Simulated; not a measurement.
# C₂H₅O radical (built from SMILES CC[O]): a barrier at many levels of theory

How high is the barrier of this step (H1–O4 formed, H1–C2 broken), and how far do cheaper methods land from CCSD(T)?

Program: an electronic-structure code, Gaussian basis. Level of theory: single points in def2-TZVPP on PBE0-D4/def2-TZVP structures. These are calculated values, not measurements.

Levels: SPW92, PBE-D4, BLYP-D4, r2SCAN-D4, B97M-V, PBE0-D4, B3LYP-D4, r2SCAN0-D4, BHLYP-D4, CAM-B3LYP-D4, wB97X-V, wB97M-V, B2PLYP, PBE-QIDH, RPA on PBE, Hartree-Fock, MP2, CCSD, CCSD(T). The reference is CCSD(T) at the basis limit, from triple and quadruple zeta. Zero-point energies come from PBE0-D4 vibrations.

Correlated methods freeze the cores. Orbitals are unrestricted. B3LYP uses VWN-RPA correlation. B2PLYP carries no dispersion term here.

3 further runs of the same task are left out: 3 set aside as unsound or not needed.

## (1) The three structures

Charge 0, multiplicity 2. The folders r, ts and p hold the start, the saddle and the end; their coordinates stand in the first inputs.

```csv
pair,r (Å),ts (Å),p (Å)
H1–O4,1.982,1.205,0.960
H1–C2,1.109,1.265,1.912
```

## (2) wB97M-V/def2-TZVPP

r/in.yaml

```yaml
crystal:
  periodic: [false, false, false]
  atoms:
    - {symbol: H, position_ang: [-0.571120, -1.402898, -0.247358]}
    - {symbol: C, position_ang: [-0.107319, -0.611482, 0.375149]}
    - {symbol: C, position_ang: [0.135583, 0.652990, -0.423621]}
    - {symbol: O, position_ang: [-0.888113, -0.476795, 1.475546]}
    - {symbol: H, position_ang: [0.841693, -1.085598, 0.693620]}
    - {symbol: H, position_ang: [0.635436, 1.402891, 0.192505]}
    - {symbol: H, position_ang: [-0.810288, 1.072453, -0.771542]}
    - {symbol: H, position_ang: [0.764028, 0.448339, -1.294199]}
basis:
  gaussian: {orbitals: def2-TZVPP}
magnetization: {spin_polarized: true, initial_magnetization: 1}
hamiltonian: {xc: {name: wB97M-V}}
```

ts/in.yaml

```yaml
crystal:
  periodic: [false, false, false]
  atoms:
    - {symbol: H, position_ang: [-0.931488, -1.344712, 0.216192]}
    - {symbol: C, position_ang: [0.062673, -0.571308, 0.336999]}
    - {symbol: C, position_ang: [0.189156, 0.684754, -0.448888]}
    - {symbol: O, position_ang: [-0.975675, -0.698086, 1.232117]}
    - {symbol: H, position_ang: [0.975379, -1.122461, 0.582794]}
    - {symbol: H, position_ang: [0.581754, 1.484654, 0.192219]}
    - {symbol: H, position_ang: [-0.781476, 1.010428, -0.826313]}
    - {symbol: H, position_ang: [0.879575, 0.556631, -1.285020]}
basis:
  gaussian: {orbitals: def2-TZVPP}
magnetization: {spin_polarized: true, initial_magnetization: 1}
hamiltonian: {xc: {name: wB97M-V}}
```

p/in.yaml

```yaml
crystal:
  periodic: [false, false, false]
  atoms:
    - {symbol: H, position_ang: [-1.125911, -1.625297, 1.147232]}
    - {symbol: C, position_ang: [0.063515, -0.585461, 0.070701]}
    - {symbol: C, position_ang: [0.271359, 0.767281, -0.478793]}
    - {symbol: O, position_ang: [-1.089555, -0.736283, 0.786632]}
    - {symbol: H, position_ang: [0.904883, -1.211339, 0.357622]}
    - {symbol: H, position_ang: [0.419928, 1.521804, 0.309073]}
    - {symbol: H, position_ang: [-0.594548, 1.086137, -1.066992]}
    - {symbol: H, position_ang: [1.150227, 0.783058, -1.125376]}
basis:
  gaussian: {orbitals: def2-TZVPP}
magnetization: {spin_polarized: true, initial_magnetization: 1}
hamiltonian: {xc: {name: wB97M-V}}
```

No record of the launch command was kept for these runs.

The runs that follow: CCSD(T)/def2-TZVPP; MP2/def2-QZVPP; Vibrations of the start structure; Vibrations of the end structure.

Before running it: what results should come out? Wanted: barrier, CCSD(T)/CBS; reverse barrier, CCSD(T)/CBS; step energy, CCSD(T)/CBS; barrier with zero-point energy; step energy with zero-point energy; imaginary mode at the saddle; largest T1 diagnostic.

**Answer**, as computed:

| quantity | value |
| --- | --- |
| barrier, CCSD(T)/CBS | 123.0 kJ/mol |
| reverse barrier, CCSD(T)/CBS | 172.0 kJ/mol |
| step energy, CCSD(T)/CBS | -49.0 kJ/mol |
| barrier with zero-point energy | 114.9 kJ/mol |
| step energy with zero-point energy | -44.3 kJ/mol |
| imaginary mode at the saddle | 1956i cm⁻¹ |
| largest T1 diagnostic | 0.018 |

**Reading.** Among the functionals PBE0-D4 lands nearest to CCSD(T)/CBS (+0.8 kJ/mol) and SPW92 farthest (-33.4 kJ/mol). Mean unsigned error by rung: LDA 33.4, GGA 8.8, meta-GGA 6.4, hybrid 11.7, range-separated hybrid 5.7, double hybrid 4.0 kJ/mol. PBE-D4 gives a barrier 14.5 kJ/mol too low, outside chemical accuracy (1 kcal/mol, 4.2 kJ/mol). The barrier rises with the share of exact exchange, from BLYP-D4 through B3LYP-D4 to BHLYP-D4 (-3.1, +6.7, +29.6 kJ/mol). Hartree-Fock, with no correlation, is off by +79.8 kJ/mol. Zero-point motion lowers the barrier by 8.2 kJ/mol.

Timing: 59 of the runs behind this (inputs of 8 atoms) took 0.85 to 63 s of wall time each (median 4.7 s), on 2 threads (processor not recorded). For example: PBE-D4/def2-TZVPP (3 runs), 1.4 to 3.7 s each; PBE0-D4/def2-TZVPP (3 runs), 1.9 to 6 s each; r2SCAN-D4/def2-TZVPP (3 runs), 2.4 to 7.5 s each; wB97X-V/def2-TZVPP (3 runs), 4.6 to 14 s each; MP2/def2-QZVPP (3 runs), 9.5 to 28 s each; PBE0-D4/def2-TZVP vibrational analysis (3 runs), 53 to 63 s each. The times give a sense of scale, and aren't a controlled comparison. The program was a development build.
